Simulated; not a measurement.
# C6: levels of theory, part 2 of 2

The task, for C6: compare levels of theory; the runs are relaxing the atoms, batch in weak fields and harmonic vibrations.

Unrestricted Hartree-Fock, Gaussian basis cc-pVTZ, and further levels as typed in the inputs. The steps go on from the part before.

### 6 Harmonic vibrations

It takes the final geometry of step 5.

input.yaml

```yaml
crystal:
  periodic: [false, false, false]
  atoms:
    - { symbol: C, position_ang: [0.0, 0.0, -3.22215159] }
    - { symbol: C, position_ang: [0.0, 0.0, -1.92259767] }
    - { symbol: C, position_ang: [0.0, 0.0, -0.63641231] }
    - { symbol: C, position_ang: [0.0, 0.0, 0.63641231] }
    - { symbol: C, position_ang: [0.0, 0.0, 1.92259767] }
    - { symbol: C, position_ang: [0.0, 0.0, 3.22215159] }
magnetization:
  spin_polarized: true
  initial_magnetization: 2
basis:
  gaussian: { orbitals: cc-pVTZ }
hamiltonian:
  xc: lda
phonons: {}
```

Run with:

```console
$ dft run input.yaml --threads 4 --pin off --max-ram 6144MiB --backend cpu --events-out ev --progress --plain --runs-dir out
```

Standard output (excerpt; [...] marks lines left out):

```text
Warning: RAYON_NUM_THREADS=4 ignored (pool sized by the plan → 4); use --threads N
[...]
Functional definition: SPW92
[...]
984 factors; their error is unknown
[...]
mean field -6155.80726322 eV, -226.2217443672 hartree, gradient 9.5e-6 eV, S^2 2.008324; 11 other end points of the search recorded, 0 dependent functions left out
[...]
reference -6155.80729962 eV, -226.2217457050 hartree; 19, 17 occupied and 161, 163 virtual orbitals, 984 factors
[...]
Atom 3 at     0.000000     0.000000     0.636412 Å, force    -0.000000     0.000000    -0.000099 eV/Å
Atom 4 at     0.000000     0.000000     1.922598 Å, force     0.000000    -0.000000    -0.000161 eV/Å
Atom 5 at     0.000000     0.000000     3.222152 Å, force     0.000000    -0.000000     0.000119 eV/Å
Dipole moment:    -0.000000    -0.000000    -0.000000 e Å
Vibrations: 85.33 85.33 159.11 159.11 313.65 313.65 513.63 513.63 659.58 1208.86 1708.60 2011.36 2162.98 cm⁻¹, zero-point energy 0.613400 eV
```

It took 25 s on 4 threads of Arm Neoverse N1, shared host; peak memory 0.39 GiB.

Harmonic frequencies from the force constants, with rigid motions projected out (i: imaginary):

```
mode  cm⁻¹  IR (km/mol)
   1    85         21.6
   2    85         21.6
   3   159          0.0
   4   159          0.0
   5   314         12.0
   6   314         12.0
   7   514          0.0
   8   514          0.0
   9   660          0.0
  10  1209        114.3
  11  1709          0.0
  12  2012        988.5
  13  2164          0.0
```

### 7 Relaxing the atoms: unrestricted PBE, Gaussian basis cc-pVTZ

input.yaml

```yaml
relax:
  f_tol: 0.001
  max_steps: 200
crystal:
  periodic: [false, false, false]
  atoms:
    - { symbol: C, position_ang: [0.0, 0.0, -3.2275] }
    - { symbol: C, position_ang: [0.0, 0.0, -1.9275] }
    - { symbol: C, position_ang: [0.0, 0.0, -0.6425] }
    - { symbol: C, position_ang: [0.0, 0.0, 0.6425] }
    - { symbol: C, position_ang: [0.0, 0.0, 1.9275] }
    - { symbol: C, position_ang: [0.0, 0.0, 3.2275] }
magnetization:
  spin_polarized: true
  initial_magnetization: 2
basis:
  gaussian: { orbitals: cc-pVTZ }
hamiltonian:
  xc: pbe
```

Run with:

```console
$ dft run input.yaml --threads 4 --pin off --max-ram 6144MiB --backend cpu --events-out ev --progress --plain --runs-dir out
```

Standard output (excerpt; [...] marks lines left out):

```text
Warning: RAYON_NUM_THREADS=4 ignored (pool sized by the plan → 4); use --threads N
[...]
Functional definition: PBE
[...]
984 factors; their error is unknown
[...]
mean field -6205.55208252 eV, -228.0498327583 hartree, gradient 9.2e-6 eV, S^2 2.016529; 11 other end points of the search recorded, 0 dependent functions left out
[...]
reference -6205.55212206 eV, -228.0498342116 hartree; 19, 17 occupied and 161, 163 virtual orbitals, 984 factors
[...]
Atom 1 at    -0.000000     0.000000    -1.932987 Å, force    -0.000000     0.000000     0.000163 eV/Å
Atom 2 at    -0.000000     0.000000    -0.639980 Å, force    -0.000000     0.000000    -0.000115 eV/Å
Atom 3 at    -0.000000     0.000000     0.639980 Å, force     0.000000     0.000000     0.000115 eV/Å
Atom 4 at     0.000000     0.000000     1.932987 Å, force    -0.000000    -0.000000    -0.000163 eV/Å
Atom 5 at     0.000000    -0.000000     3.242596 Å, force     0.000000     0.000000     0.000114 eV/Å
Dipole moment:     0.000000    -0.000000    -0.000000 e Å
```

Run time: 34 s. Hardware: 4 threads of Arm Neoverse N1, shared host; peak memory 0.41 GiB.

Relaxation path:

| step | energy from step 1 (eV) | largest force component (eV/Å) |
| --- | --- | --- |
| 1 | 0.0000 | 0.7821 |
| 2 | -0.0098 | 0.2267 |
| 3 | -0.0105 | 0.0049 |
| 4 | -0.0105 | 0.0028 |
| 5 | -0.0105 | 0.0002 |

Step 1 is the start. Step 4 was tried and not accepted.

Before: Bond lengths: C1–C2 1.300 Å, C2–C3 1.285 Å, C3–C4 1.285 Å, C4–C5 1.285 Å, C5–C6 1.300 Å. Angles: C1–C2–C3 180.0°, C2–C3–C4 180.0°, C3–C4–C5 180.0°, C4–C5–C6 180.0°.

After: Bond lengths: C1–C2 1.310 Å, C2–C3 1.293 Å, C3–C4 1.280 Å, C4–C5 1.293 Å, C5–C6 1.310 Å. Angles: C1–C2–C3 180.0°, C2–C3–C4 180.0°, C3–C4–C5 180.0°, C4–C5–C6 180.0°.

### 8 Batch in weak fields

It takes final geometries of earlier steps.

input.yaml

```yaml
magnetization:
  spin_polarized: true
  initial_magnetization: 2
hamiltonian:
  xc: pbe
batch:
  members: [f0p.yaml, f0m.yaml, f1p.yaml, f1m.yaml, f2p.yaml, f2m.yaml]
output:
  forces: true
# f0m.yaml, one of 6 members:
crystal:
  periodic: [false, false, false]
  atoms:
    - { symbol: C, position_ang: [0.0, 0.0, -3.24259589] }
    - { symbol: C, position_ang: [0.0, 0.0, -1.93298745] }
    - { symbol: C, position_ang: [0.0, 0.0, -0.63997991] }
    - { symbol: C, position_ang: [0.0, 0.0, 0.63997991] }
    - { symbol: C, position_ang: [0.0, 0.0, 1.93298745] }
    - { symbol: C, position_ang: [0.0, 0.0, 3.24259589] }
basis:
  gaussian:
    orbitals: cc-pVTZ
    point_charges:
      - { charge: 2.500062, position_ang: [60.0, 0.0, 0.0] }
      - { charge: -2.500062, position_ang: [-60.0, 0.0, 0.0] }
```

Standard output (excerpt; [...] marks lines left out):

```text
Warning: RAYON_NUM_THREADS=4 ignored (pool sized by the plan → 4); use --threads N
[...]
[... 1 set-up line as earlier in the session ...]
[...]
Member 1: Total energy: -6205.56264925 eV, -228.0502210783 hartree
Member 1: Atom 0 at     0.000000     0.000000    -3.242596 Å, force     0.006222     0.000000    -0.000100 eV/Å
Member 1: Atom 1 at     0.000000     0.000000    -1.932987 Å, force    -0.005265    -0.000000     0.000138 eV/Å
[...]
Member 5: Atom 2 at     0.000000     0.000000    -0.639980 Å, force     0.000000     0.000000    -0.011251 eV/Å
Member 5: Atom 3 at     0.000000     0.000000     0.639980 Å, force     0.000000    -0.000000    -0.011040 eV/Å
Member 5: Atom 4 at     0.000000     0.000000     1.932987 Å, force     0.000000     0.000000     0.040280 eV/Å
Member 5: Atom 5 at     0.000000     0.000000     3.242596 Å, force    -0.000000    -0.000000    -0.029014 eV/Å
Member 5: Dipole moment:    -0.000000    -0.000000    -0.042783 e Å
```

It took 52 s on 4 threads of Arm Neoverse N1, shared host; peak memory 1.3 GiB.

### 9 Harmonic vibrations

It takes the final geometry of step 8.

input.yaml

```yaml
crystal:
  periodic: [false, false, false]
  atoms:
    - { symbol: C, position_ang: [0.0, 0.0, -3.24259589] }
    - { symbol: C, position_ang: [0.0, 0.0, -1.93298745] }
    - { symbol: C, position_ang: [0.0, 0.0, -0.63997991] }
    - { symbol: C, position_ang: [0.0, 0.0, 0.63997991] }
    - { symbol: C, position_ang: [0.0, 0.0, 1.93298745] }
    - { symbol: C, position_ang: [0.0, 0.0, 3.24259589] }
magnetization:
  spin_polarized: true
  initial_magnetization: 2
basis:
  gaussian: { orbitals: cc-pVTZ }
hamiltonian:
  xc: pbe
phonons: {}
```

Run with:

```console
$ dft run input.yaml --threads 4 --pin off --max-ram 6144MiB --backend cpu --events-out ev --progress --plain --runs-dir out
```

Standard output (excerpt; [...] marks lines left out):

```text
Warning: RAYON_NUM_THREADS=4 ignored (pool sized by the plan → 4); use --threads N
[...]
[... 1 set-up line as earlier in the session ...]
[...]
984 factors; their error is unknown
[...]
mean field -6205.56253525 eV, -228.0502168889 hartree, gradient 1.4e-5 eV, S^2 2.017012; 10 other end points of the search recorded, 0 dependent functions left out
[...]
reference -6205.56257494 eV, -228.0502183478 hartree; 19, 17 occupied and 161, 163 virtual orbitals, 984 factors
[...]
Atom 3 at     0.000000     0.000000     0.639980 Å, force    -0.000000    -0.000000     0.000116 eV/Å
Atom 4 at     0.000000     0.000000     1.932987 Å, force     0.000000    -0.000000    -0.000162 eV/Å
Atom 5 at     0.000000     0.000000     3.242596 Å, force     0.000000     0.000000     0.000115 eV/Å
Dipole moment:    -0.000000     0.000000    -0.000000 e Å
Vibrations: 90.33 90.33 174.50 174.50 327.93 327.93 495.50 495.50 649.41 1184.73 1672.83 1967.63 2115.79 cm⁻¹, zero-point energy 0.605471 eV
```

Wall time 41 s (4 threads of Arm Neoverse N1, shared host); peak memory 0.4 GiB.

Harmonic frequencies from the force constants, with rigid motions projected out (i: imaginary):

```
mode  cm⁻¹  IR (km/mol)
   1    90         18.3
   2    90         18.3
   3   175          0.0
   4   175          0.0
   5   328          9.1
   6   328          9.1
   7   496          0.0
   8   496          0.0
   9   650          0.0
  10  1185        117.2
  11  1674          0.0
  12  1969        948.8
  13  2117          0.0
```

### 10 Relaxing the atoms: unrestricted B3LYP, Gaussian basis 6-31g*

input.yaml

```yaml
relax:
  f_tol: 0.001
  max_steps: 200
crystal:
  periodic: [false, false, false]
  atoms:
    - { symbol: C, position_ang: [0.0, 0.0, -3.2275] }
    - { symbol: C, position_ang: [0.0, 0.0, -1.9275] }
    - { symbol: C, position_ang: [0.0, 0.0, -0.6425] }
    - { symbol: C, position_ang: [0.0, 0.0, 0.6425] }
    - { symbol: C, position_ang: [0.0, 0.0, 1.9275] }
    - { symbol: C, position_ang: [0.0, 0.0, 3.2275] }
magnetization:
  spin_polarized: true
  initial_magnetization: 2
basis:
  gaussian: { orbitals: "6-31g*" }
hamiltonian:
  xc: { name: B3LYP }
```

Run with:

```console
$ dft run input.yaml --threads 4 --pin off --max-ram 6144MiB --backend cpu --events-out ev --progress --plain --runs-dir out
```

Standard output (excerpt; [...] marks lines left out):

```text
Warning: RAYON_NUM_THREADS=4 ignored (pool sized by the plan → 4); use --threads N
[...]
Functional definition: B3LYP
[...]
968 factors; integrals over basis functions are off by at most 2.6e-4 eV
[...]
a density is far from that of the atoms, so the factors are made again for it
1013 factors; integrals over basis functions are off by at most 2.5e-4 eV
[...]
Atom 1 at    -0.000000    -0.000000    -1.930618 Å, force    -0.000000    -0.000000    -0.000278 eV/Å
Atom 2 at    -0.000000    -0.000000    -0.639437 Å, force     0.000000     0.000000     0.000437 eV/Å
Atom 3 at    -0.000000    -0.000000     0.639437 Å, force    -0.000000     0.000000    -0.000437 eV/Å
Atom 4 at    -0.000000    -0.000000     1.930618 Å, force    -0.000000    -0.000000     0.000278 eV/Å
Atom 5 at     0.000000     0.000000     3.235985 Å, force     0.000000    -0.000000    -0.000352 eV/Å
Dipole moment:     0.000000    -0.000000    -0.000000 e Å
```

Wall time 16 s (4 threads of Arm Neoverse N1, shared host); peak memory 0.22 GiB.

Step by step:

```
step  energy from step 1 (eV)  largest force component (eV/Å)
   1                   0.0000                          0.7745
   2                  -0.0053                          0.1962
   3                  -0.0056                          0.0062
   4                  -0.0056                          0.0004
```

Step 1 is the start.

Before: Bond lengths: C1–C2 1.300 Å, C2–C3 1.285 Å, C3–C4 1.285 Å, C4–C5 1.285 Å, C5–C6 1.300 Å. Angles: C1–C2–C3 180.0°, C2–C3–C4 180.0°, C3–C4–C5 180.0°, C4–C5–C6 180.0°.

After: Bond lengths: C1–C2 1.305 Å, C2–C3 1.291 Å, C3–C4 1.279 Å, C4–C5 1.291 Å, C5–C6 1.305 Å. Angles: C1–C2–C3 180.0°, C2–C3–C4 180.0°, C3–C4–C5 180.0°, C4–C5–C6 180.0°.

### 11 Batch in weak fields

It takes final geometries of earlier steps.

input.yaml

```yaml
magnetization:
  spin_polarized: true
  initial_magnetization: 2
hamiltonian:
  xc: { name: B3LYP }
batch:
  members: [f0p.yaml, f0m.yaml, f1p.yaml, f1m.yaml, f2p.yaml, f2m.yaml]
output:
  forces: true
# f0m.yaml, one of 6 members:
crystal:
  periodic: [false, false, false]
  atoms:
    - { symbol: C, position_ang: [0.0, 0.0, -3.23598481] }
    - { symbol: C, position_ang: [0.0, 0.0, -1.9306183] }
    - { symbol: C, position_ang: [0.0, 0.0, -0.6394369] }
    - { symbol: C, position_ang: [0.0, 0.0, 0.6394369] }
    - { symbol: C, position_ang: [0.0, 0.0, 1.9306183] }
    - { symbol: C, position_ang: [0.0, 0.0, 3.23598481] }
basis:
  gaussian:
    orbitals: "6-31g*"
    point_charges:
      - { charge: 2.500062, position_ang: [60.0, 0.0, 0.0] }
      - { charge: -2.500062, position_ang: [-60.0, 0.0, 0.0] }
```

Standard output (excerpt; [...] marks lines left out):

```text
Warning: RAYON_NUM_THREADS=4 ignored (pool sized by the plan → 4); use --threads N
[...]
[... 1 set-up line as earlier in the session ...]
[...]
Member 2: Total energy: -6211.24626196 eV, -228.2590899930 hartree
Member 2: Atom 0 at     0.000000     0.000000    -3.235985 Å, force    -0.000000    -0.005621     0.000364 eV/Å
Member 2: Atom 1 at     0.000000     0.000000    -1.930618 Å, force     0.000000     0.004013    -0.000294 eV/Å
[...]
Member 4: Atom 2 at     0.000000     0.000000    -0.639437 Å, force    -0.000000    -0.000000     0.013458 eV/Å
Member 4: Atom 3 at     0.000000     0.000000     0.639437 Å, force    -0.000000    -0.000000     0.012559 eV/Å
Member 4: Atom 4 at     0.000000     0.000000     1.930618 Å, force    -0.000000     0.000000    -0.041039 eV/Å
Member 4: Atom 5 at     0.000000     0.000000     3.235985 Å, force     0.000000    -0.000000     0.028050 eV/Å
Member 4: Dipole moment:     0.000000     0.000000     0.040320 e Å
```

Run time: 28 s. Hardware: 4 threads of Arm Neoverse N1, shared host; peak memory 0.58 GiB.

### 12 Harmonic vibrations

It takes the final geometry of step 11.

input.yaml

```yaml
crystal:
  periodic: [false, false, false]
  atoms:
    - { symbol: C, position_ang: [0.0, 0.0, -3.23598481] }
    - { symbol: C, position_ang: [0.0, 0.0, -1.9306183] }
    - { symbol: C, position_ang: [0.0, 0.0, -0.6394369] }
    - { symbol: C, position_ang: [0.0, 0.0, 0.6394369] }
    - { symbol: C, position_ang: [0.0, 0.0, 1.9306183] }
    - { symbol: C, position_ang: [0.0, 0.0, 3.23598481] }
magnetization:
  spin_polarized: true
  initial_magnetization: 2
basis:
  gaussian: { orbitals: "6-31g*" }
hamiltonian:
  xc: { name: B3LYP }
phonons: {}
```

Run with:

```console
$ dft run input.yaml --threads 4 --pin off --max-ram 6144MiB --backend cpu --events-out ev --progress --plain --runs-dir out
```

Standard output (excerpt; [...] marks lines left out):

```text
Warning: RAYON_NUM_THREADS=4 ignored (pool sized by the plan → 4); use --threads N
[...]
[... 1 set-up line as earlier in the session ...]
[...]
968 factors; integrals over basis functions are off by at most 2.7e-4 eV
[...]
a density is far from that of the atoms, so the factors are made again for it
1013 factors; integrals over basis functions are off by at most 2.7e-4 eV
[...]
Atom 3 at     0.000000     0.000000     0.639437 Å, force    -0.000000     0.000000    -0.000441 eV/Å
Atom 4 at     0.000000     0.000000     1.930618 Å, force    -0.000000    -0.000000     0.000281 eV/Å
Atom 5 at     0.000000     0.000000     3.235985 Å, force     0.000000    -0.000000    -0.000354 eV/Å
Dipole moment:     0.000000    -0.000000     0.000000 e Å
Vibrations: 110.31 110.31 233.68 233.68 431.05 431.05 664.57 664.57 672.98 1234.41 1738.63 2037.65 2190.49 cm⁻¹, zero-point energy 0.666625 eV
```

Wall time 37 s (4 threads of Arm Neoverse N1, shared host); peak memory 0.22 GiB.

Harmonic frequencies from the force constants, with rigid motions projected out (i: imaginary):

```
mode  cm⁻¹  IR (km/mol)
   1   110         15.1
   2   110         15.1
   3   234          0.0
   4   234          0.0
   5   431          5.3
   6   431          5.3
   7   665          0.0
   8   665          0.0
   9   673          0.0
  10  1235         85.4
  11  1739          0.0
  12  2039        998.7
  13  2192          0.0
```

### 13 Relaxing the atoms: unrestricted B3LYP, Gaussian basis cc-pVDZ

input.yaml

```yaml
relax:
  f_tol: 0.001
  max_steps: 200
crystal:
  periodic: [false, false, false]
  atoms:
    - { symbol: C, position_ang: [0.0, 0.0, -3.2275] }
    - { symbol: C, position_ang: [0.0, 0.0, -1.9275] }
    - { symbol: C, position_ang: [0.0, 0.0, -0.6425] }
    - { symbol: C, position_ang: [0.0, 0.0, 0.6425] }
    - { symbol: C, position_ang: [0.0, 0.0, 1.9275] }
    - { symbol: C, position_ang: [0.0, 0.0, 3.2275] }
magnetization:
  spin_polarized: true
  initial_magnetization: 2
basis:
  gaussian: { orbitals: cc-pVDZ }
hamiltonian:
  xc: { name: B3LYP }
```

Run with:

```console
$ dft run input.yaml --threads 4 --pin off --max-ram 6144MiB --backend cpu --events-out ev --progress --plain --runs-dir out
```

Standard output (excerpt; [...] marks lines left out):

```text
Warning: RAYON_NUM_THREADS=4 ignored (pool sized by the plan → 4); use --threads N
[...]
[... 1 set-up line as earlier in the session ...]
[...]
904 factors; integrals over basis functions are off by at most 8.9e-5 eV
[...]
mean field -6211.74085304 eV, -228.2772658799 hartree, gradient 2.6e-5 eV, S^2 2.046352; 1 other end points of the search recorded, 0 dependent functions left out
[...]
reference -6211.74104737 eV, -228.2772730217 hartree; 19, 17 occupied and 65, 67 virtual orbitals, 904 factors
[...]
Atom 1 at     0.000000     0.000000    -1.937242 Å, force    -0.000000     0.000000     0.000012 eV/Å
Atom 2 at     0.000000     0.000000    -0.641619 Å, force     0.000000    -0.000000    -0.000052 eV/Å
Atom 3 at     0.000000     0.000000     0.641619 Å, force    -0.000000    -0.000000     0.000052 eV/Å
Atom 4 at     0.000000     0.000000     1.937242 Å, force     0.000000     0.000000    -0.000012 eV/Å
Atom 5 at    -0.000000    -0.000000     3.246551 Å, force     0.000000    -0.000000     0.000021 eV/Å
Dipole moment:    -0.000000     0.000000    -0.000000 e Å
```

Wall time 11 s (4 threads of Arm Neoverse N1, shared host); peak memory 0.2 GiB.

Step by step:

```
step  energy from step 1 (eV)  largest force component (eV/Å)
   1                   0.0000                          0.7723
   2                  -0.0133                          0.2011
   3                  -0.0137                          0.0089
   4                  -0.0137                          0.0010
   5                  -0.0137                          0.0001
```

Step 1 is the start.

Before: Bond lengths: C1–C2 1.300 Å, C2–C3 1.285 Å, C3–C4 1.285 Å, C4–C5 1.285 Å, C5–C6 1.300 Å. Angles: C1–C2–C3 180.0°, C2–C3–C4 180.0°, C3–C4–C5 180.0°, C4–C5–C6 180.0°.

After: Bond lengths: C1–C2 1.309 Å, C2–C3 1.296 Å, C3–C4 1.283 Å, C4–C5 1.296 Å, C5–C6 1.309 Å. Angles: C1–C2–C3 180.0°, C2–C3–C4 180.0°, C3–C4–C5 180.0°, C4–C5–C6 180.0°.

### 14 Results

What follows sums up all 2 parts.

```
step                                              level  energy above the lowest (eV)  charge  2S+1 typed  ⟨S²⟩  dipole (D)   time
   2  unrestricted Hartree-Fock, Gaussian basis cc-pVTZ                           n/a       0           3  3.57        3.50  4 min
   4           unrestricted LDA, Gaussian basis cc-pVTZ                         0.000       0           3  2.01        0.00   17 s
   6           unrestricted LDA, Gaussian basis cc-pVTZ                         0.000       0           3  2.01        0.00   25 s
   7           unrestricted PBE, Gaussian basis cc-pVTZ                         0.000       0           3  2.02        0.00   34 s
   9           unrestricted PBE, Gaussian basis cc-pVTZ                         0.000       0           3  2.02        0.00   41 s
  10          unrestricted B3LYP, Gaussian basis 6-31g*                         0.000       0           3  2.05        0.00   16 s
  12          unrestricted B3LYP, Gaussian basis 6-31g*                         0.000       0           3  2.05        0.00   37 s
  13         unrestricted B3LYP, Gaussian basis cc-pVDZ                           n/a       0           3  2.05        0.00   11 s
```

Energies compare only among runs of one formula, size, charge, level and basis; each such set counts from its lowest member.

| quantity | value |
| --- | --- |
| mean polarisability (step 5) | 13.68 Å³ |
| harmonic frequencies (step 6) | 85 to 2164 cm⁻¹ |
| zero-point energy (step 6) | 0.614 eV |
| mean polarisability (step 8) | 13.85 Å³ |
| harmonic frequencies (step 9) | 90 to 2117 cm⁻¹ |
| zero-point energy (step 9) | 0.606 eV |
| mean polarisability (step 11) | 12.10 Å³ |
| harmonic frequencies (step 12) | 110 to 2192 cm⁻¹ |
| zero-point energy (step 12) | 0.667 eV |

In words: In step 2 ⟨S²⟩ lies far over S(S+1): such a determinant mixes spin states (near 1 for a typed singlet, half singlet and half triplet), so its energy isn't that of the typed multiplicity. In step 6 all modes are real: a minimum. In step 9 all modes are real: a minimum. In step 12 all modes are real: a minimum.
